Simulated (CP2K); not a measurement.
# B2H4S (SMILES BSB) at RPA@PBE0/ccGRB-D (density fitting, core potential, minimax 1, ngrids 4, quadrature points 10, wfc cutoff 150 Ry)

Aim: the energy change on altering one bond length of B2H4S at RPA@PBE0/ccGRB-D (density fitting, core potential, minimax 1, ngrids 4, quadrature points 10, wfc cutoff 150 Ry), from 2 runs. 

Program for the calculation: CP2K 2026.2.

3 further runs of the same task are left out: 3 set aside as unsound or not needed.

## Step 1: The molecule

B2H4S has 7 atoms, charge 0, and is taken as a singlet. As SMILES, `BSB`. The coordinates come from a GFN2-xTB relaxation.

Bond lengths: B1–S2 1.776 Å, S2–B3 1.776 Å, B1–H4 1.167 Å, B1–H5 1.166 Å, B3–H6 1.166 Å, B3–H7 1.167 Å. Angles: B1–S2–B3 105.5°, S2–B1–H4 120.6°, S2–B1–H5 117.2°, S2–B3–H6 117.2°, S2–B3–H7 120.6°, H4–B1–H5 122.2°, H6–B3–H7 122.2°.

## Step 2: A single-point energy at RPA@PBE0/ccGRB-D (density fitting, core potential, minimax 1, ngrids 4, quadrature points 10, wfc cutoff 150 Ry)

Contents of run.inp:

```
&GLOBAL
   PROJECT_NAME run
   RUN_TYPE ENERGY
   PRINT_LEVEL MEDIUM
&END
&FORCE_EVAL
   METHOD QUICKSTEP
   &DFT
      BASIS_SET_FILE_NAME BASIS_ccGRB_UZH
      POTENTIAL_FILE_NAME GTH_POTENTIALS
      AUTO_BASIS RI_AUX MEDIUM
      &QS
         METHOD GPW
         EPS_DEFAULT 1.0E-10
      &END
      &MGRID
         CUTOFF 350
         REL_CUTOFF 50
         NGRIDS 4
      &END
      &POISSON
         PERIODIC NONE
         POISSON_SOLVER MULTIPOLE
      &END
      &SCF
         SCF_GUESS ATOMIC
         EPS_SCF 1.0E-06
         MAX_SCF 150
         ADDED_MOS 10
         &DIAGONALIZATION
            ALGORITHM STANDARD
         &END
         &MIXING
            METHOD DIRECT_P_MIXING
            ALPHA 0.4
         &END
      &END
      &XC
         &XC_FUNCTIONAL
            &PBE
               SCALE_X 0.75
               SCALE_C 1.0
            &END
         &END
         &HF
            FRACTION 0.25
            &SCREENING
               EPS_SCHWARZ 1.0E-09
            &END
            &MEMORY
               MAX_MEMORY 1050
            &END
         &END
         &WF_CORRELATION
            &RI_RPA
               QUADRATURE_POINTS 10
               MINIMAX_QUADRATURE T
               &HF
                  FRACTION 1
                  &SCREENING
                     EPS_SCHWARZ 1.0E-09
                  &END
                  &MEMORY
                     MAX_MEMORY 1050
                  &END
               &END
            &END
            MEMORY 900
            &INTEGRALS
               ERI_METHOD GPW
               &WFC_GPW
                  CUTOFF 150
                  REL_CUTOFF 35
               &END
            &END
         &END
      &END
      &PRINT
         &MOMENTS
            PERIODIC F
            REFERENCE COM
            MAX_MOMENT 1
         &END
         &MO ON
            ENERGIES T
            OCCUPATION_NUMBERS T
            NDIGITS 6
            &EACH
               QS_SCF 0
            &END
            ADD_LAST NUMERIC
         &END
         &HIRSHFELD OFF
         &END
      &END
   &END
   &SUBSYS
      &CELL
         ABC 11.5 8.1 9.8
         PERIODIC NONE
      &END
      &COORD
         UNIT bohr
         B     -2.4708925    -0.1887836    -1.0000053
         S     -0.8059682     0.9699586     1.6741084
         B      2.4213061     0.2462691     1.1033166
         H     -1.3948257    -1.1845370    -2.6464292
         H     -4.6558505     0.0947509    -1.0274819
         H      3.8775101     0.8519452     2.6418749
         H      3.0287396    -0.7896221    -0.7453458
      &END
      &TOPOLOGY
         &CENTER_COORDINATES
         &END
      &END
      &KIND B
         BASIS_SET ccGRB-D-q3
         POTENTIAL GTH-PADE-q3
      &END
      &KIND S
         BASIS_SET ccGRB-D-q6
         POTENTIAL GTH-PADE-q6
      &END
      &KIND H
         BASIS_SET ccGRB-D-q1
         POTENTIAL GTH-PADE-q1
      &END
   &END
&END
```

The run is started by

```sh
$ OMP_NUM_THREADS=1 cp2k.psmp run.inp > run.out
```

Standard output:

```text
CP2K| version string:                                       CP2K version 2026.2
[...]
 GLOBAL| Method name                                                        CP2K
[...]
 GLOBAL| Run type                                                         ENERGY
[...]
 DFT| Spin restricted Kohn-Sham (RKS) calculation                            RKS
 DFT| Multiplicity                                                             1
[...]
 DFT| Charge                                                                   0
[...]
 FUNCTIONAL| PBE:
 QS| Method:                                                                 GPW
[...]
 QS| Density cutoff [a.u.]:                                                175.0
[...]
 QS| Relative density cutoff [a.u.]:                                        25.0
[...]
                             - Atoms:                                          7
[...]
                             - Spherical basis functions:                     59
[...]
 Number of electrons:                                                         16
[...]
     1 P_Mix/Diag. 0.40E+00    2.7     0.99408558       -17.9844376991 -1.80E+01
[...]
    12 DIIS/Diag.  0.87E-06    1.4     0.00000041       -18.2591501326 -1.02E-10
  *** SCF run converged in    12 steps ***
[...]
  Overlap energy of the core charge distribution:               0.00002193786518
  Self energy of the core charge distribution:                -41.52313263843669
  Core Hamiltonian energy:                                     11.16594294090064
  Hartree energy:                                              17.86881658041764
  Exchange-correlation energy:                                 -4.44546451217415
  Hartree-Fock Exchange energy:                                -1.32533444122117
  Total energy:                                               -18.25915013264855
[...]
                     Mulliken Population Analysis
 #  Atom  Element  Kind  Atomic population                           Net charge
       1     B        1          3.286818                             -0.286818
       2     S        2          5.737320                              0.262680
       3     B        1          3.287972                             -0.287972
       4     H        3          0.954818                              0.045182
       5     H        3          0.888819                              0.111181
       6     H        3          0.888782                              0.111218
       7     H        3          0.955470                              0.044530
 # Total charge                             16.000000                  0.000000
[...]
  Dipole moment [Debye]
    X=  0.1224875E+00 Y= -0.1731189E+00 Z= -0.2894779E+00  Total=      0.3588465
[...]
 ENERGY| Total FORCE_EVAL ( QS ) energy [hartree]            -18.267452919987630
[...]
```

Run time: 59 s. Hardware: 1 thread of AMD EPYC 7R43 (Zen 3), shared host; peak memory 0.77 GiB.

## Step 3: The distorted shape at the same level

Contents of gas.inp:

```
&GLOBAL
  PROJECT gas
  RUN_TYPE ENERGY
  PRINT_LEVEL MEDIUM
&END GLOBAL

&FORCE_EVAL
  METHOD Quickstep
  &DFT
    BASIS_SET_FILE_NAME BASIS_ccGRB_UZH
    POTENTIAL_FILE_NAME GTH_POTENTIALS
    AUTO_BASIS RI_AUX MEDIUM
    &QS
      METHOD GPW
      EPS_DEFAULT 1.0E-10
    &END QS
    &MGRID
      CUTOFF 350
      REL_CUTOFF 50
      NGRIDS 4
    &END MGRID
    &POISSON
      PERIODIC NONE
      POISSON_SOLVER MULTIPOLE
    &END POISSON
    &SCF
      SCF_GUESS ATOMIC
      EPS_SCF 1.0E-06
      MAX_SCF 150
      ADDED_MOS 10
      &DIAGONALIZATION
        ALGORITHM STANDARD
      &END DIAGONALIZATION
      &MIXING
        METHOD DIRECT_P_MIXING
        ALPHA 0.4
      &END MIXING
    &END SCF
    &XC
      &XC_FUNCTIONAL
        &PBE
          SCALE_X 0.75
          SCALE_C 1.0
        &END PBE
      &END XC_FUNCTIONAL
      &HF
        FRACTION 0.25
        &SCREENING
          EPS_SCHWARZ 1.0E-09
        &END SCREENING
        &MEMORY
          MAX_MEMORY 1050
        &END MEMORY
      &END HF
      &WF_CORRELATION
        &RI_RPA
          QUADRATURE_POINTS 10
          MINIMAX_QUADRATURE T
          &HF
            FRACTION 1
            &SCREENING
              EPS_SCHWARZ 1.0E-09
            &END SCREENING
            &MEMORY
              MAX_MEMORY 1050
            &END MEMORY
          &END HF
        &END RI_RPA
        MEMORY 900
        &INTEGRALS
          ERI_METHOD GPW
          &WFC_GPW
            CUTOFF 150
            REL_CUTOFF 35
          &END WFC_GPW
        &END INTEGRALS
      &END WF_CORRELATION
    &END XC
    &PRINT
      &MOMENTS
        PERIODIC F
        REFERENCE COM
        MAX_MOMENT 1
      &END MOMENTS
      &MO ON
        ENERGIES T
        OCCUPATION_NUMBERS T
        NDIGITS 6
        &EACH
          QS_SCF 0
        &END EACH
        ADD_LAST NUMERIC
      &END MO
      &HIRSHFELD OFF
      &END HIRSHFELD
    &END PRINT
  &END DFT
  &SUBSYS
    &CELL
      ABC 11.5 8.1 9.8
      PERIODIC NONE
    &END CELL
    &COORD
      UNIT bohr
      B     -2.5316359    -0.0851945    -0.8151371
      S     -0.8667115     1.0735477     1.8589765
      B      2.3605627     0.3498582     1.2881847
      H     -1.4555691    -1.0809479    -2.4615610
      H     -4.7165939     0.1983400    -0.8426138
      H      3.8167668     0.9555343     2.8267430
      H      3.0287396    -0.7896221    -0.7453458
    &END COORD
    &TOPOLOGY
      &CENTER_COORDINATES
      &END CENTER_COORDINATES
    &END TOPOLOGY
    &KIND B
      BASIS_SET ccGRB-D-q3
      POTENTIAL GTH-PADE-q3
    &END KIND
    &KIND S
      BASIS_SET ccGRB-D-q6
      POTENTIAL GTH-PADE-q6
    &END KIND
    &KIND H
      BASIS_SET ccGRB-D-q1
      POTENTIAL GTH-PADE-q1
    &END KIND
  &END SUBSYS
&END FORCE_EVAL
```

The run is started by

```sh
$ OMP_NUM_THREADS=1 cp2k.psmp -i gas.inp > gas.out 2>&1
```

Standard output:

```text
CP2K| version string:                                       CP2K version 2026.2
[...]
 GLOBAL| Method name                                                        CP2K
[...]
 GLOBAL| Run type                                                         ENERGY
[...]
 DFT| Spin restricted Kohn-Sham (RKS) calculation                            RKS
 DFT| Multiplicity                                                             1
[...]
 DFT| Charge                                                                   0
[...]
 FUNCTIONAL| PBE:
 QS| Method:                                                                 GPW
[...]
 QS| Density cutoff [a.u.]:                                                175.0
[...]
 QS| Relative density cutoff [a.u.]:                                        25.0
[...]
                             - Atoms:                                          7
[...]
                             - Spherical basis functions:                     59
[...]
 Number of electrons:                                                         16
[...]
     1 P_Mix/Diag. 0.40E+00    2.7     0.99608854       -17.9763647799 -1.80E+01
[...]
    12 DIIS/Diag.  0.86E-06    1.5     0.00000042       -18.2584622859 -1.28E-10
  *** SCF run converged in    12 steps ***
[...]
  Overlap energy of the core charge distribution:               0.00001703460132
  Self energy of the core charge distribution:                -41.52313263843669
  Core Hamiltonian energy:                                     11.09264794358253
  Hartree energy:                                              17.91438688237564
  Exchange-correlation energy:                                 -4.42448683308451
  Hartree-Fock Exchange energy:                                -1.31789467493696
  Total energy:                                               -18.25846228589867
[...]
                     Mulliken Population Analysis
 #  Atom  Element  Kind  Atomic population                           Net charge
       1     B        1          3.284443                             -0.284443
       2     S        2          5.734500                              0.265500
       3     B        1          3.271283                             -0.271283
       4     H        3          0.949891                              0.050109
       5     H        3          0.890562                              0.109438
       6     H        3          0.870836                              0.129164
       7     H        3          0.998486                              0.001514
 # Total charge                             16.000000                  0.000000
[...]
  Dipole moment [Debye]
    X=  0.4890447E-01 Y= -0.1096187E+00 Z= -0.1881012E+00  Total=      0.2231366
[...]
 ENERGY| Total FORCE_EVAL ( QS ) energy [hartree]            -18.267295568278549
[...]
```

Wall time 64 s (1 thread of AMD EPYC 7R43 (Zen 3), shared host); peak memory 0.77 GiB.

## Step 4: What came out

Level: RPA@PBE0/ccGRB-D (density fitting, core potential, minimax 1, ngrids 4, quadrature points 10, wfc cutoff 150 Ry).

```
                                                                quantity         value
                                               first shape: total energy  -18.26745 Eh
    first shape: dipole moment (of the density that the program reports)        0.36 D
                      first shape: HOMO energy (PBE0 Kohn–Sham orbitals)      -8.67 eV
                      first shape: LUMO energy (PBE0 Kohn–Sham orbitals)      -2.34 eV
                    first shape: HOMO–LUMO gap (PBE0 Kohn–Sham orbitals)       6.32 eV
                                     first shape: RPA correlation energy    -477.8 mEh
                                           distorted shape: total energy  -18.26730 Eh
distorted shape: dipole moment (of the density that the program reports)        0.22 D
                  distorted shape: HOMO energy (PBE0 Kohn–Sham orbitals)      -8.64 eV
                  distorted shape: LUMO energy (PBE0 Kohn–Sham orbitals)      -2.36 eV
                distorted shape: HOMO–LUMO gap (PBE0 Kohn–Sham orbitals)       6.28 eV
                                 distorted shape: RPA correlation energy    -479.6 mEh
       energy change with the B3–H7 bond stretched from 1.167 to 1.283 Å      0.004 eV
```

In words: With the B3–H7 bond stretched from 1.167 to 1.283 Å the energy rises by 0.00 eV (0.4 kJ/mol). The first shape isn't relaxed at this level, so the change isn't measured from a minimum.
